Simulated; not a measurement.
Input file:

```yaml
crystal:
  periodic: [false, false, false]
  atoms:
    - {symbol: Si, position_ang: [0.000000, 0.000000, 0.000000]}
    - {symbol: N, position_ang: [0.000000, 0.000000, 2.033000]}
basis:
  gaussian: {orbitals: cc-pVDZ}
magnetization: {spin_polarized: true, initial_magnetization: 3}
hamiltonian: {xc: {name: PBE0}}
output: {orbitals: {seedname: orbitals}}
```

```sh
$ dft run in.yaml --threads 1 --pin off --events-out ev --progress --plain --max-ram 3328MiB --backend cpu
```

The program prints:

```
321 factors; integrals over basis functions are off by at most 8.5e-4 eV
mean field evaluation 1: about -9355.4358 eV, gradient 1.3e1 eV
mean field evaluation 2: about -9353.7696 eV, gradient 2.1e1 eV
mean field evaluation 4: about -9356.3898 eV, gradient 2.4e-1 eV
mean field evaluation 8: about -9356.4200 eV, gradient 2.7e-2 eV
mean field evaluation 16: about -9356.4200 eV, gradient 5.0e-5 eV
mean field -9356.42000929 eV, -343.8420933322 hartree, gradient 1.3e-5 eV, S^2 3.766448; 2 other end points of the search recorded, 0 dependent functions left out
reference -9356.42002624 eV, -343.8420939550 hartree; 12, 9 occupied and 20, 23 virtual orbitals, 321 factors
Total energy: -9356.42002624 eV, -343.8420939550 hartree
```

Ran on 1 thread of AMD EPYC 7R13, shared host: 0.8 s wall, 0.11 GiB peak host memory.
